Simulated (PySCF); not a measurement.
Species: isobutyramide, C₄H₉NO.
Z-matrix (Å and degrees, GFN2-xTB geometry), rows numbered from 1:
```
C 
C   1  1.5316
C   2  1.5250  1  110.88
C   2  1.5259  1  107.85  3   120.50
N   4  1.3559  2  114.02  1    85.49
O   4  1.2088  2  124.11  1   -92.82
H   1  1.0874  2  109.83  3   -59.44
H   1  1.0878  2  110.09  3    60.09
H   1  1.0884  2  111.17  3  -179.53
H   2  1.0955  1  109.19  3  -121.09
H   3  1.0873  2  110.58  1   -53.23
H   3  1.0874  2  110.51  1  -173.88
H   3  1.0869  2  109.49  1    67.11
H   5  1.0066  4  118.80  2  -176.88
H   5  1.0037  4  122.58  2     0.92
```

The geometry is computed with GFN2-xTB (gas phase).

Take the most abundant isotopes and a rigid rotor. The values belong to one conformer with, in the numbering `[CH3:1][CH:2]([CH3:3])[C:4]([NH2:5])=[O:6]`, C1–C2–C4–N5 85°, C2–C4–N5–H -177° and 1°.

(1) Give the principal moments of inertia and the rotational constants in MHz.

(2) What kind of rotor is it?

(3) Is it planar, by Δ = Ic − Ia − Ib?

(4) Give the other two planar moments, Paa and Pbb, and the rms extents of the mass along the axes.

(5) Give the coordinates in the principal-axis frame, origin at the centre of mass.

(6) List the rotational levels J(Ka,Kc) to J = 3 (K).

(7) Estimate the classical rotational partition function at 10 K, 50 K and 500 K.

Answers

(1) Ia = 102.36, Ib = 170.65, Ic = 216.86 u·Å²; 505379 MHz·u·Å²/I gives A = 4937, B = 2962, C = 2330 MHz.

(2) An asymmetric top. Ray's parameter κ = (2B − A − C)/(A − C) = -0.516; −1 is the prolate and +1 the oblate limit.

(3) Not planar: Δ = Ic − Ia − Ib = -56.15 u·Å². For a rigid frame Δ = −2 Σ m c², so Σ m c² = 28.07 u·Å² lies off the ab plane: 8.57 from hydrogen and 19.51 from heavier atoms. The atom farthest from that plane is 1.63 Å away.

(4) Paa = Σ m a² = (Ib + Ic − Ia)/2 = 142.58 and Pbb = Σ m b² = (Ia + Ic − Ib)/2 = 74.28 u·Å². With the mass M = 87.07 u, the rms extents √(P/M) along a, b and c are 1.28, 0.92, 0.57 Å.

(5) The sense of each axis is arbitrary; atoms in the order of the calculation.
| atom | mass (u) | a (Å) | b (Å) | c (Å) |
| --- | --- | --- | --- | --- |
| C1 | 12.000 | -1.210 | 1.245 | -0.649 |
| C2 | 12.000 | -0.701 | 0.252 | 0.400 |
| C3 | 12.000 | -1.590 | -0.985 | 0.454 |
| C4 | 12.000 | 0.722 | -0.144 | 0.016 |
| N5 | 14.003 | 1.674 | 0.707 | 0.471 |
| O6 | 15.995 | 0.998 | -1.108 | -0.659 |
| H7 | 1.008 | -1.222 | 0.774 | -1.629 |
| H8 | 1.008 | -2.222 | 1.561 | -0.404 |
| H9 | 1.008 | -0.573 | 2.127 | -0.698 |
| H10 | 1.008 | -0.684 | 0.741 | 1.380 |
| H11 | 1.008 | -2.631 | -0.702 | 0.595 |
| H12 | 1.008 | -1.289 | -1.636 | 1.271 |
| H13 | 1.008 | -1.495 | -1.542 | -0.475 |
| H14 | 1.008 | 2.634 | 0.540 | 0.220 |
| H15 | 1.008 | 1.456 | 1.516 | 1.024 |

(6) Above 0(0,0), as E/k:
J = 1: 1(0,1) 0.254, 1(1,1) 0.349, 1(1,0) 0.379
J = 2: 2(0,2) 0.756, 2(1,2) 0.826, 2(1,1) 0.917, 2(2,1) 1.202, 2(2,0) 1.208
J = 3: 3(0,3) 1.495, 3(1,3) 1.539, 3(1,2) 1.720, 3(2,2) 1.964, 3(2,1) 1.993, 3(3,1) 2.517, 3(3,0) 2.518

(7) Point group C1, symmetry number σ = 1; q = (√π/σ)·√((kT/h)³/(ABC)), k/h = 20836.6 MHz/K: 913 at 10 K, 10200 at 50 K, 323000 at 500 K.

GFN2-xTB frequencies: not computed here. Zero-point vibration and centrifugal distortion are left out.

Cost: the B3LYP/pcJ-1 indirect spin-spin coupling run behind this (15 atoms in its input) took 2 min of wall time on one thread of Intel Xeon at 2.5 GHz, with a peak memory of 1.1 GiB. The host was shared with other jobs.
